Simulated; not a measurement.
The same path of BH$_{3}$N (5 atoms, charge 0, multiplicity 2) was run twice with different band settings. Lost on the way: B1–H3. Made: N2–H3.

The calculation used UKS PBE-D4/def2-SVP.

Relaxed end points:

```xyz
5
Properties=species:S:1:pos:R:3
B 0.705 -0.361 0.519
N -0.172 0.402 -0.233
H 0.580 -1.547 0.755
H -1.025 0.033 -0.670
H -0.038 1.399 -0.413
```

```xyz
5
Properties=species:S:1:pos:R:3
B 0.449 0.037 1.503
N -0.045 0.024 -0.104
H 0.405 -0.847 -0.446
H -1.065 -0.083 -0.284
H 0.306 0.794 -0.711
```

Common settings: movable images 5; climbing image yes; optimiser quadratic models (default); start path through a guess of the saddle point; force threshold 0.05 eV/Å; iteration limit 60; end points relaxed.

| run | spring |
| --- | --- |
| 1 | 5.0 eV/Å² |
| 2 | 20.0 eV/Å² |

Q: What does each run give, and how far can it be trusted?

A: Run 1: converged after 11 iterations, highest image 4.003 eV above the first end. Neighbouring images differ by up to 1.4 eV, so the band resolves the path poorly. A vibrational analysis at the climbing image gives one clearly imaginary mode, 1470i cm⁻¹: a first-order saddle point.
Run 2: converged after 11 iterations, highest image 4.003 eV above the first end. Neighbouring images differ by up to 1.4 eV, so the band resolves the path poorly. Another band between the same ends (5 images) ends at a top of the same energy, where a vibrational analysis finds 1 clearly imaginary mode.

Wall-clock times: PBE-D4/def2-SVP relaxation (2 runs, 5 atoms), 3.7 to 8.2 s each; PBE-D4/def2-SVP vibrational analysis, 9.1 s; PBE-D4/def2-SVP path search (2 runs, 5 atoms), 29 to 30 s each. They ran on one thread of Intel Xeon 6975P-C (Granite Rapids). This isn't a like-for-like benchmark. The hosts were shared, and the program was a development build.
